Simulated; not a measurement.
Ideal-gas functions of `[NH2][MgH]` at 400 K and 1 bar, from a frequency run at PBE0-D4/def2-TZVP.

Molar mass 41.34 g/mol, point group C2v (symmetry number 2), electronic degeneracy 1, moments of inertia 1.325, 43.92, 45.245 u Å². Harmonic wavenumbers (cm⁻¹, unscaled): 300, 307, 354, 529, 692, 1559, 1637, 3579, 3659.

Use S(trans) = R[1.5 ln M + 2.5 ln T − 1.1517]; rotational temperatures θ = 24.2544 K / I; S(rot) = R[ln(√π/σ · √(T³/θAθBθC)) + 1.5]; for each mode x = 1.438777 ν̃/T, S = R[x/(eˣ − 1) − ln(1 − e⁻ˣ)] and H = RT x/(eˣ − 1); 1 cm⁻¹ = 0.0119627 kJ/mol; R = 8.31446 J/(mol·K).

By hand: the entropy, in J/(mol·K).

Translation 161.4. Rotation: θ = 18.3052, 0.5522, 0.5361 K, giving 79.2. Vibration, mode by mode: 8.07, 7.90, 6.85, 4.12, 2.59, 0.20, 0.16, 0.00, 0.00, in all 29.9. Electronic 0.0. Sum 270.5 J/(mol·K).

By hand: H − E and G − E in kJ/mol, counted from the electronic energy.

Zero-point energy ½ × 12616 × 0.0119627 = 75.5; thermal vibration 7.3; translation, rotation and pV give 4 RT = 13.3. H − E = 96.1 kJ/mol, and G − E = 96.1 − 400 × 270.5/1000 = -12.1 kJ/mol.

Vibration gives 11 % of the entropy.

Wall-clock times of runs on this molecule (5 atoms): PBE0-D4/def2-TZVP relaxation, 5 s; PBE0-D4/def2-TZVP vibrational analysis, 17 s. They ran on 2 threads (processor not recorded). The program was a development build.
